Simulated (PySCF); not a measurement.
# C2H3···H2NO: magnetic exchange, part 2 of 2

PySCF 2.14.0. Atoms count from 0. The steps go on from the part before.

## Step 7: Magnetic exchange: TPSSh/def2-SVP, grid 1

Job settings and geometry (Å):

```
{"job": {"kind": "bs", "xc": "TPSSh", "grid": 1, "basis": "def2-SVP", "rks": true}, "charge": 0, "high_spin_multiplicity": 3, "spin_sites": [[[0, 1, 2, 3, 4], 1], [[5, 6, 7, 8], 1]]}
C     -0.442300     0.199300    -1.749700
C      0.798800    -0.144600    -1.749600
H     -1.405400    -0.255400    -1.749700
H      1.152200    -1.180300    -1.749700
H      1.598200     0.584000    -1.749700
N     -0.442300     0.199300     2.072300
O     -1.257200     0.199500     3.055900
H     -0.001300    -0.678800     1.810300
H     -0.000900     1.077000     1.809900
```

With the program's defaults for keys left out, this is: TPSSh/def2-SVP high-spin, broken-symmetry and restricted single points, gas phase.

The log of the run:

```text
high-spin state, multiplicity 3
final grid: 33024 points
cycle   1  E = -208.7015107214  dE =  3.080e-01  |g| = 5.569e-01  |ddm| = 2.128e+00
cycle   2  E = -207.5729023285  dE =  1.129e+00  |g| = 1.438e+00  |ddm| = 1.866e+00
cycle   3  E = -208.8032422426  dE = -1.230e+00  |g| = 2.505e-01  |ddm| = 1.670e+00
cycle   4  E = -208.8392756197  dE = -3.603e-02  |g| = 7.687e-02  |ddm| = 3.385e-01
cycle   5  E = -208.8403768279  dE = -1.101e-03  |g| = 7.026e-02  |ddm| = 1.207e-01
cycle   6  E = -208.8431516757  dE = -2.775e-03  |g| = 1.041e-02  |ddm| = 6.643e-02
cycle   7  E = -208.8432571261  dE = -1.055e-04  |g| = 5.054e-03  |ddm| = 1.627e-02
cycle   8  E = -208.8432869594  dE = -2.983e-05  |g| = 2.327e-03  |ddm| = 9.185e-03
cycle   9  E = -208.8432952949  dE = -8.335e-06  |g| = 1.288e-03  |ddm| = 5.021e-03
cycle  10  E = -208.8432977067  dE = -2.412e-06  |g| = 4.716e-04  |ddm| = 2.474e-03
cycle  11  E = -208.8432986117  dE = -9.050e-07  |g| = 1.418e-04  |ddm| = 2.297e-03
cycle  12  E = -208.8432986681  dE = -5.639e-08  |g| = 5.535e-05  |ddm| = 6.022e-04
cycle  13  E = -208.8432986712  dE = -3.105e-09  |g| = 1.476e-05  |ddm| = 1.262e-04
converged SCF energy = -208.8432986712

broken-symmetry state, M_S = 0, start: spins of the second site flipped
final grid: 33024 points
cycle   1  E = -208.8428920029  dE = -3.368e-03  |g| = 1.288e-02  |ddm| = 8.164e-02
cycle   2  E = -208.8431713971  dE = -2.794e-04  |g| = 6.996e-03  |ddm| = 2.588e-02
cycle   3  E = -208.8432317674  dE = -6.037e-05  |g| = 9.459e-03  |ddm| = 1.814e-02
cycle   4  E = -208.8433043150  dE = -7.255e-05  |g| = 2.251e-03  |ddm| = 1.131e-02
cycle   5  E = -208.8433222348  dE = -1.792e-05  |g| = 1.698e-03  |ddm| = 9.093e-03
cycle   6  E = -208.8433257347  dE = -3.500e-06  |g| = 8.602e-04  |ddm| = 4.095e-03
cycle   7  E = -208.8433262364  dE = -5.018e-07  |g| = 2.912e-04  |ddm| = 1.238e-03
cycle   8  E = -208.8433263223  dE = -8.588e-08  |g| = 8.423e-05  |ddm| = 5.972e-04
cycle   9  E = -208.8433263305  dE = -8.155e-09  |g| = 1.793e-05  |ddm| = 2.031e-04
converged SCF energy = -208.8433263305

<S^2> high spin = 2.0181, broken symmetry = 1.0182
E(HS) - E(BS) = 6.07 cm-1
J_noodleman = -6.07 cm-1
J_unprojected = -3.04 cm-1
J_yamaguchi = -6.07 cm-1

restricted closed-shell singlet
final grid: 33024 points
cycle   1  E = -203.2183716711  dE =  5.227e+00  |g| = 3.422e+00  |ddm| = 7.735e+00
cycle   2  E = -142.9482276298  dE =  6.027e+01  |g| = 6.909e+00  |ddm| = 2.399e+01
cycle   3  E = -207.6153617686  dE = -6.467e+01  |g| = 1.990e+00  |ddm| = 2.270e+01
cycle   4  E = -207.8324727721  dE = -2.171e-01  |g| = 1.642e+00  |ddm| = 3.125e+00
cycle   5  E = -208.3334598648  dE = -5.010e-01  |g| = 9.797e-01  |ddm| = 2.639e+00
cycle   6  E = -208.4104938962  dE = -7.703e-02  |g| = 9.037e-01  |ddm| = 7.258e-01
cycle   7  E = -208.3024742932  dE =  1.080e-01  |g| = 8.579e-01  |ddm| = 2.426e+00
cycle   8  E = -208.3618458009  dE = -5.937e-02  |g| = 7.547e-01  |ddm| = 2.548e-01
cycle   9  E = -208.4814999057  dE = -1.197e-01  |g| = 6.599e-01  |ddm| = 2.387e+00
cycle  10  E = -208.3469776198  dE =  1.345e-01  |g| = 7.915e-01  |ddm| = 2.386e+00
cycle  11  E = -208.3456554375  dE =  1.322e-03  |g| = 7.928e-01  |ddm| = 1.036e-02
cycle  12  E = -208.5283162561  dE = -1.827e-01  |g| = 6.084e-01  |ddm| = 2.344e+00
cycle  13  E = -208.3598510276  dE =  1.685e-01  |g| = 7.660e-01  |ddm| = 2.332e+00
cycle  14  E = -208.4975815531  dE = -1.377e-01  |g| = 6.463e-01  |ddm| = 2.364e+00
cycle  15  E = -208.4981988228  dE = -6.173e-04  |g| = 6.390e-01  |ddm| = 2.618e-02
cycle  16  E = -208.4912848253  dE =  6.914e-03  |g| = 6.475e-01  |ddm| = 4.994e-02
cycle  17  E = -208.5467013618  dE = -5.542e-02  |g| = 5.851e-01  |ddm| = 2.909e-01
cycle  18  E = -208.5089655357  dE =  3.774e-02  |g| = 6.529e-01  |ddm| = 1.443e-01
cycle  19  E = -208.3466341377  dE =  1.623e-01  |g| = 7.949e-01  |ddm| = 2.340e+00
cycle  20  E = -208.3147965057  dE =  3.184e-02  |g| = 8.527e-01  |ddm| = 1.133e-01
cycle  21  E = -208.4312461793  dE = -1.164e-01  |g| = 7.904e-01  |ddm| = 2.379e+00
cycle  22  E = -208.5940054340  dE = -1.628e-01  |g| = 6.304e-01  |ddm| = 2.106e+00
cycle  23  E = -208.3948320947  dE =  1.992e-01  |g| = 7.860e-01  |ddm| = 6.122e-01
cycle  24  E = -208.4010581280  dE = -6.226e-03  |g| = 7.826e-01  |ddm| = 2.422e-02
cycle  25  E = -208.3601802496  dE =  4.088e-02  |g| = 8.028e-01  |ddm| = 1.813e-01
cycle  26  E = -208.3524227772  dE =  7.757e-03  |g| = 8.151e-01  |ddm| = 2.586e-02
cycle  27  E = -208.4874599485  dE = -1.350e-01  |g| = 6.579e-01  |ddm| = 2.356e+00
cycle  28  E = -208.3748227522  dE =  1.126e-01  |g| = 7.703e-01  |ddm| = 2.360e+00
cycle  29  E = -208.7404220891  dE = -3.656e-01  |g| = 3.335e-01  |ddm| = 1.877e+00
cycle  30  E = -208.5761578030  dE =  1.643e-01  |g| = 6.651e-01  |ddm| = 1.334e+00
cycle  31  E = -208.7376580887  dE = -1.615e-01  |g| = 3.270e-01  |ddm| = 1.354e+00
cycle  32  E = -208.7829127712  dE = -4.525e-02  |g| = 1.784e-02  |ddm| = 4.286e-01
cycle  33  E = -208.7770542919  dE =  5.858e-03  |g| = 1.255e-01  |ddm| = 1.366e-01
cycle  34  E = -208.7796179829  dE = -2.564e-03  |g| = 9.512e-02  |ddm| = 3.902e-02
cycle  35  E = -208.7822725454  dE = -2.655e-03  |g| = 4.526e-02  |ddm| = 6.299e-02
SCF not converged, last energy = -208.7822725454
restart with level shift 0.3
final grid: 33024 points
cycle   1  E = -207.6519693695  dE =  7.936e-01  |g| = 1.797e+00  |ddm| = 2.513e+00
cycle   2  E = -194.5181419303  dE =  1.313e+01  |g| = 4.419e+00  |ddm| = 9.911e+00
cycle   3  E = -208.1758916288  dE = -1.366e+01  |g| = 1.253e+00  |ddm| = 9.415e+00
cycle   4  E = -208.3893856989  dE = -2.135e-01  |g| = 9.171e-01  |ddm| = 8.783e-01
cycle   5  E = -208.4985144054  dE = -1.091e-01  |g| = 6.131e-01  |ddm| = 3.077e-01
cycle   6  E = -208.5873665988  dE = -8.885e-02  |g| = 4.181e-01  |ddm| = 4.515e-01
cycle   7  E = -208.7342751043  dE = -1.469e-01  |g| = 4.462e-01  |ddm| = 1.353e+00
cycle   8  E = -208.5145869170  dE =  2.197e-01  |g| = 9.138e-01  |ddm| = 7.650e-01
cycle   9  E = -208.3503440293  dE =  1.642e-01  |g| = 1.024e+00  |ddm| = 4.541e-01
cycle  10  E = -208.2907681122  dE =  5.958e-02  |g| = 1.015e+00  |ddm| = 2.569e-01
...
cycle  60  E = -208.7829847297  dE = -3.704e-06  |g| = 1.162e-02  |ddm| = 5.423e-04
cycle  61  E = -208.7829868152  dE = -2.086e-06  |g| = 1.140e-02  |ddm| = 3.623e-04
cycle  62  E = -208.7829870478  dE = -2.325e-07  |g| = 1.139e-02  |ddm| = 1.577e-04
cycle  63  E = -208.7829894761  dE = -2.428e-06  |g| = 1.108e-02  |ddm| = 3.476e-04
cycle  64  E = -208.7829916308  dE = -2.155e-06  |g| = 1.083e-02  |ddm| = 3.369e-04
cycle  65  E = -208.7829943837  dE = -2.753e-06  |g| = 1.048e-02  |ddm| = 4.196e-04
cycle  66  E = -208.7829984381  dE = -4.054e-06  |g| = 9.933e-03  |ddm| = 6.467e-04
cycle  67  E = -208.7830008388  dE = -2.401e-06  |g| = 9.623e-03  |ddm| = 4.574e-04
cycle  68  E = -208.7830074638  dE = -6.625e-06  |g| = 8.645e-03  |ddm| = 1.147e-03
cycle  69  E = -208.7830143836  dE = -6.920e-06  |g| = 7.463e-03  |ddm| = 1.348e-03
cycle  70  E = -208.7830198369  dE = -5.453e-06  |g| = 6.438e-03  |ddm| = 1.270e-03
SCF not converged, last energy = -208.7830198369
```

It took 24 s on 1 thread of Arm Neoverse V1, shared host; peak memory 0.37 GiB.

The closed-shell SCF did not converge, so its energy is left aside; the high-spin and broken-symmetry states did.

From this job:

| quantity | value |
| --- | --- |
| J (Yamaguchi) | -6 cm⁻¹ |
| low less high spin, projected | 0.0 kcal/mol |

## Step 8: Spin gaps side by side

J for H = −2J S1·S2; the gap is low spin less high spin (projected; unprojected where the broken-symmetry state collapsed; or NEVPT2):

| step | level | geometry | J (cm⁻¹) | gap (kcal/mol) | time |
| --- | --- | --- | --- | --- | --- |
| 2 | CASSCF and SC-NEVPT2/def2-SVP (2,2) | one | -2 | 0.0 | 2.4 s |
| 3 | HF/def2-SVP | one | -8 | 0.0 | 1.4 s |
| 4 | TPSSh/def2-SVP | one | -6 | 0.0 | 48 s |
| 5 | CASSCF and SC-NEVPT2/def2-SVP (4,4) | one | -3 | 0.0 | 0.5 s |
| 6 | CASSCF and SC-NEVPT2/def2-SVP, X2C (4,4) | one | -3 | 0.0 | 1.9 s |
| 7 | TPSSh/def2-SVP, grid 1 | one | -6 | 0.0 | 24 s |

CASSCF times leave out a start SCF that an earlier step had already made.

## Step 9: Summary of results

The summary covers parts 1 to 2.

| quantity | value |
| --- | --- |
| J (CASSCF) (step 2, CASSCF and SC-NEVPT2/def2-SVP (2,2)) | 0 cm⁻¹ |
| J (NEVPT2) (step 2, CASSCF and SC-NEVPT2/def2-SVP (2,2)) | -2 cm⁻¹ |
| low less high spin (NEVPT2) (step 2, CASSCF and SC-NEVPT2/def2-SVP (2,2)) | 0.0 kcal/mol |
| diradical index y0 (step 2, CASSCF and SC-NEVPT2/def2-SVP (2,2)) | 0.99 |
| J | -8 (HF/def2-SVP) to -2 cm⁻¹ (CASSCF and SC-NEVPT2/def2-SVP (2,2)) |

In step 3 the high-spin state is spin-contaminated, so its J is rough. The levels with a meaningful J put the low-spin state lower (antiferromagnetic coupling), from -8 to -2 cm⁻¹.
